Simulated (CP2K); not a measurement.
**H2S2 (SMILES SS) at revPBE-D3(BJ)/TZV2P-MOLOPT-PBE-GTH (core potential)**

Aim: the vertical ionisation energy of H2S2 at revPBE-D3(BJ)/TZV2P-MOLOPT-PBE-GTH (core potential), from 2 runs. 

Program for the calculation: CP2K 2026.2.

1 further run of the same task is left out (set aside as unsound or not needed).

**1. The system as given**

H2S2: 4 atoms, total charge 0, spin state singlet. As SMILES, `SS`. The coordinates come from a PBE0-D4/def2-TZVP relaxation.

Bond lengths: S1–S2 2.046 Å, S1–H3 1.347 Å, S2–H4 1.347 Å. Angles: S1–S2–H4 98.6°, S2–S1–H3 98.6°.

**2. The energy at revPBE-D3(BJ)/TZV2P-MOLOPT-PBE-GTH (core potential)**

molecule.xyz reads:

```xyz
4

S      0.784480    -0.789210     0.166690
S      0.060220     1.121560     0.067360
H     -0.225420    -1.352590     0.856880
H     -0.619290     1.020250    -1.090950
```

run.inp reads:

```
&GLOBAL
    PROJECT run
    RUN_TYPE ENERGY
    PRINT_LEVEL MEDIUM
&END
&FORCE_EVAL
    METHOD Quickstep
    &DFT
        BASIS_SET_FILE_NAME BASIS_MOLOPT_UZH
        POTENTIAL_FILE_NAME POTENTIAL_UZH
        &QS
            METHOD GPW
            EPS_DEFAULT 1.0E-10
        &END
        &MGRID
            CUTOFF 400
            REL_CUTOFF 50
            NGRIDS 4
        &END
        &POISSON
            PERIODIC NONE
            POISSON_SOLVER MULTIPOLE
        &END
        &SCF
            SCF_GUESS ATOMIC
            EPS_SCF 1.0E-06
            MAX_SCF 100
            ADDED_MOS 3
            &DIAGONALIZATION
                ALGORITHM STANDARD
            &END
            &MIXING
                METHOD BROYDEN_MIXING
                ALPHA 0.4
                NBUFFER 4
            &END
        &END
        &XC
            &XC_FUNCTIONAL
                &PBE
                    PARAMETRIZATION REVPBE
                &END
            &END
            &VDW_POTENTIAL
                POTENTIAL_TYPE PAIR_POTENTIAL
                &PAIR_POTENTIAL
                    TYPE DFTD3(BJ)
                    PARAMETER_FILE_NAME dftd3.dat
                    REFERENCE_FUNCTIONAL revPBE
                    R_CUTOFF 15
                &END
            &END
        &END
        &PRINT
            &MOMENTS
                PERIODIC F
                REFERENCE COM
                MAX_MOMENT 1
            &END
            &MO ON
                ENERGIES T
                OCCUPATION_NUMBERS T
                NDIGITS 6
                &EACH
                    QS_SCF 0
                &END
                ADD_LAST NUMERIC
            &END
            &HIRSHFELD OFF
            &END
        &END
    &END
    &SUBSYS
        &CELL
            ABC 8.4 9.5 8.9
            PERIODIC NONE
        &END
        &TOPOLOGY
            COORD_FILE_NAME molecule.xyz
            COORD_FILE_FORMAT XYZ
            &CENTER_COORDINATES
            &END
        &END
        &KIND S
            BASIS_SET TZV2P-MOLOPT-PBE-GTH-q6
            POTENTIAL GTH-PBE-q6
        &END
        &KIND H
            BASIS_SET TZV2P-MOLOPT-PBE-GTH-q1
            POTENTIAL GTH-PBE-q1
        &END
    &END
&END
```

On the command line:

```bash
$ OMP_NUM_THREADS=1 cp2k.psmp run.inp > run.out
```

What it wrote:

```text
CP2K| version string:                                       CP2K version 2026.2
[...]
 GLOBAL| Method name                                                        CP2K
[...]
 GLOBAL| Run type                                                         ENERGY
[...]
 DFT| Spin restricted Kohn-Sham (RKS) calculation                            RKS
 DFT| Multiplicity                                                             1
[...]
 DFT| Charge                                                                   0
[...]
 FUNCTIONAL| PBE:
[...]
 QS| Method:                                                                 GPW
[...]
 QS| Density cutoff [a.u.]:                                                200.0
[...]
 QS| Relative density cutoff [a.u.]:                                        25.0
[...]
                             - Atoms:                                          4
[...]
                             - Spherical basis functions:                     86
[...]
 Number of electrons:                                                         14
[...]
     1 NoMix/Diag. 0.40E+00    0.8     0.77981784       -21.5516712828 -2.16E+01
[...]
    17 Broy./Diag. 0.40E+00    1.0     0.00000093       -21.6359397303 -4.02E-06
  *** SCF run converged in    17 steps ***
[...]
  Overlap energy of the core charge distribution:               0.00000021707436
  Self energy of the core charge distribution:                -51.15847651023674
  Core Hamiltonian energy:                                     11.76060204718654
  Hartree energy:                                              22.98506301060227
  Exchange-correlation energy:                                 -5.21647680426226
  Dispersion energy:                                           -0.00665169069845
  Total energy:                                               -21.63593973033428
[...]
                     Mulliken Population Analysis
 #  Atom  Element  Kind  Atomic population                           Net charge
       1     S        1          6.071445                             -0.071445
       2     S        1          6.072005                             -0.072005
       3     H        2          0.928484                              0.071516
       4     H        2          0.928066                              0.071934
 # Total charge                             14.000000                  0.000000
[...]
  Dipole moment [Debye]
    X= -0.9801359E+00 Y= -0.3871223E+00 Z= -0.2724022E+00  Total=      1.0884544
 ENERGY| Total FORCE_EVAL ( QS ) energy [hartree]            -21.635939730334275
[...]
```

Run time: 17 s. Hardware: 1 thread of Arm Neoverse V1, shared host; peak memory 0.9 GiB.

**3. The doublet cation**

molecule.inp reads:

```
&GLOBAL
  PROJECT molecule
  RUN_TYPE ENERGY
  PRINT_LEVEL MEDIUM
&END GLOBAL

&FORCE_EVAL
  METHOD QUICKSTEP
  &DFT
    BASIS_SET_FILE_NAME BASIS_MOLOPT_UZH
    POTENTIAL_FILE_NAME POTENTIAL_UZH
    CHARGE 1
    MULTIPLICITY 2
    UNRESTRICTED_KOHN_SHAM T
    &QS
      METHOD GPW
      EPS_DEFAULT 1.0E-10
    &END QS
    &MGRID
      CUTOFF 400
      REL_CUTOFF 50
      NGRIDS 4
    &END MGRID
    &POISSON
      PERIODIC NONE
      POISSON_SOLVER MULTIPOLE
    &END POISSON
    &SCF
      SCF_GUESS ATOMIC
      EPS_SCF 1.0E-06
      MAX_SCF 50
      &OT
        MINIMIZER DIIS
        PRECONDITIONER FULL_SINGLE_INVERSE
      &END OT
      &OUTER_SCF
        EPS_SCF 1.0E-06
        MAX_SCF 10
      &END OUTER_SCF
    &END SCF
    &XC
      &XC_FUNCTIONAL
        &PBE
          PARAMETRIZATION REVPBE
        &END PBE
      &END XC_FUNCTIONAL
      &VDW_POTENTIAL
        POTENTIAL_TYPE PAIR_POTENTIAL
        &PAIR_POTENTIAL
          TYPE DFTD3(BJ)
          PARAMETER_FILE_NAME dftd3.dat
          REFERENCE_FUNCTIONAL revPBE
          R_CUTOFF 15
        &END PAIR_POTENTIAL
      &END VDW_POTENTIAL
    &END XC
    &PRINT
      &MOMENTS
        PERIODIC F
        REFERENCE COM
        MAX_MOMENT 1
      &END MOMENTS
      &MO_CUBES
        NLUMO 5
        NHOMO -1
        WRITE_CUBE F
      &END MO_CUBES
      &HIRSHFELD OFF
      &END HIRSHFELD
    &END PRINT
  &END DFT
  &SUBSYS
    &CELL
      ABC 8.4 9.5 8.9
      PERIODIC NONE
    &END CELL
    &COORD
      UNIT bohr
      S      1.4824524    -1.4913908     0.3149984
      S      0.1137993     2.1194412     0.1272920
      H     -0.4259821    -2.5560247     1.6192685
      H     -1.1702885     1.9279931    -2.0615967
    &END COORD
    &TOPOLOGY
      &CENTER_COORDINATES
      &END CENTER_COORDINATES
    &END TOPOLOGY
    &KIND S
      BASIS_SET TZV2P-MOLOPT-PBE-GTH-q6
      POTENTIAL GTH-PBE-q6
    &END KIND
    &KIND H
      BASIS_SET TZV2P-MOLOPT-PBE-GTH-q1
      POTENTIAL GTH-PBE-q1
    &END KIND
  &END SUBSYS
&END FORCE_EVAL
```

On the command line:

```bash
$ OMP_NUM_THREADS=1 cp2k.psmp molecule.inp > molecule.out
```

What it wrote:

```text
CP2K| version string:                                       CP2K version 2026.2
[...]
 GLOBAL| Method name                                                        CP2K
[...]
 GLOBAL| Run type                                                         ENERGY
[...]
 DFT| Spin unrestricted (spin-polarized) Kohn-Sham calculation               UKS
 DFT| Multiplicity                                                             2
[...]
 DFT| Charge                                                                   1
[...]
 FUNCTIONAL| PBE:
[...]
 QS| Method:                                                                 GPW
[...]
 QS| Density cutoff [a.u.]:                                                200.0
[...]
 QS| Relative density cutoff [a.u.]:                                        25.0
[...]
                             - Atoms:                                          4
[...]
                             - Spherical basis functions:                     86
[...]
 Number of electrons:                                                          7
[...]
     1 OT DIIS     0.80E-01    1.3     0.08793971       -19.9246238106 -1.99E+01
[...]
     8 OT DIIS     0.80E-01    1.4     0.00000065       -21.2797995866 -1.09E-09
  *** SCF run converged in     8 steps ***
[...]
  Overlap energy of the core charge distribution:               0.00000021707425
  Self energy of the core charge distribution:                -51.15847651023674
  Core Hamiltonian energy:                                     11.48971018868985
  Hartree energy:                                              23.30409711600029
  Exchange-correlation energy:                                 -4.90847890744861
  Dispersion energy:                                           -0.00665169069941
  Total energy:                                               -21.27979958662037
[...]
                     Mulliken Population Analysis
 #  Atom  Element  Kind  Atomic population (alpha,beta) Net charge  Spin moment
       1     S        1         3.056481     2.588176     0.355343     0.468305
       2     S        1         3.055349     2.591284     0.353367     0.464064
       3     H        2         0.444036     0.410439     0.145524     0.033597
       4     H        2         0.444133     0.410100     0.145767     0.034033
 # Total charge and spin        7.000000     6.000000     1.000000     1.000000
[...]
  Dipole moment [Debye]
    X= -0.1260576E+01 Y= -0.5063049E+00 Z= -0.3542934E+00  Total=      1.4038948
[...]
 HOMO - LUMO gap [eV] :    0.048978
 ENERGY| Total FORCE_EVAL ( QS ) energy [hartree]            -21.279799586620367
[...]
```

Wall time 82 s (1 thread of Arm Neoverse V1, shared host); peak memory 0.78 GiB.

**4. What came out**

At revPBE-D3(BJ)/TZV2P-MOLOPT-PBE-GTH (core potential):

```
                                          quantity          value
                        singlet H2S2: total energy   -21.63594 Eh
                       singlet H2S2: dipole moment         1.09 D
                         singlet H2S2: HOMO energy       -6.19 eV
                         singlet H2S2: LUMO energy       -1.81 eV
                       singlet H2S2: HOMO–LUMO gap        4.38 eV
                   singlet H2S2: dispersion energy  -17.46 kJ/mol
                      doublet cation: total energy   -21.27980 Eh
doublet cation: HOMO energy (highest over α and β)      -13.22 eV
 doublet cation: LUMO energy (lowest over α and β)      -13.17 eV
                 doublet cation: dispersion energy  -17.46 kJ/mol
                              doublet cation: ⟨S²⟩          0.753
vertical ionisation energy (to the doublet cation)       9.691 eV
```

What this shows: The vertical ionisation energy comes to 9.69 eV (935 kJ/mol). −ε(HOMO) before ionisation, 6.19 eV, is 3.50 eV below this ionisation energy.
